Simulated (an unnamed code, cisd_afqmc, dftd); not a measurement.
Barrier from CH3N (SMILES C=N) to the saddle point below; geometries are wB97X-D3(BJ)/def2-SVP stationary points, and the saddle point found need not be the lowest.
```
C
N 1 1.2687
H 1 1.1121 2 133.33
H 1 1.2032 3 108.15 2 151.16
H 4 1.1029 1 62.72 3 99.73
```
Charge 0, spin multiplicity 1.

Wanted: barrier height (electronic, no zero-point energy), in kJ/mol. Open shells are spin-unrestricted; no spin-orbit coupling. Correlated methods leave the cores frozen. Rows without X2C or -DK are non-relativistic. AFQMC is phaseless with a CISD trial state; ± is one standard error, without the phaseless bias. Outlying blocks are dropped, and bars are widened where a walk drifts. Over all cases where full CI ran beside it in this data, AFQMC minus full CI had a median of +0.1 mEh and passed +0.4 mEh in a tenth of the cases. CBS(X,Y): correlation extrapolated as X^-3, Hartree-Fock from the larger set (Q,5: extrapolated as (X+1)exp(-9√X)). A bracket is a step between two methods taken in the basis named. The functionals are non-relativistic, so their misses hold any scalar relativity. 'core' is core correlation in cc-pwCVTZ, 'X2C' scalar relativity in cc-pVTZ-DK, both at CCSD(T). The T1 diagnostic of CH3N (saddle point or complex, singlet) reaches 0.028 in the sets run. The restricted determinant of CH3N (C=N, singlet) is unstable towards broken spin symmetry in at least one set run. The restricted determinant of CH3N (saddle point or complex, singlet) is unstable towards broken spin symmetry in at least one set run.

| level | program | barrier height (kJ/mol) |
|---|---|---|
| HF/cc-pVTZ | unnamed code | 430.5 |
| HF/cc-pV5Z | unnamed code | 430.0 |
| B3LYP-D3(BJ)/def2-TZVPD | unnamed code + dftd3 | 409.9 |
| CAM-B3LYP-D3(BJ)/def2-TZVPD | unnamed code + dftd3 | 417.1 |
| wB97X-V/def2-TZVPD | unnamed code | 416.7 |
| MP2/cc-pVTZ | unnamed code | 454.1 |
| MP2/cc-pV5Z | unnamed code | 451.7 |
| CCSD/cc-pVDZ | unnamed code | 437.6 |
| CCSD/CBS(cc-pVQZ,cc-pV5Z) | unnamed code | 430.7 |
| CCSD(T)/cc-pVDZ | unnamed code | 433.4 |
| CCSD(T)/CBS(cc-pVQZ,cc-pV5Z) + core + X2C | unnamed code | 425.7 |
| AFQMC/CISD/cc-pVDZ | cisd_afqmc | 430.5 ± 0.7 |
| AFQMC/CISD/cc-pVTZ | cisd_afqmc | 426.9 ± 2.4 |
| CCSD(T)/CBS(cc-pVQZ,cc-pV5Z) + [AFQMC/CISD - CCSD(T)]/cc-pVTZ + core + X2C | unnamed code + cisd_afqmc | 423.7 ± 2.4 |

The unnamed code is an electronic-structure program.
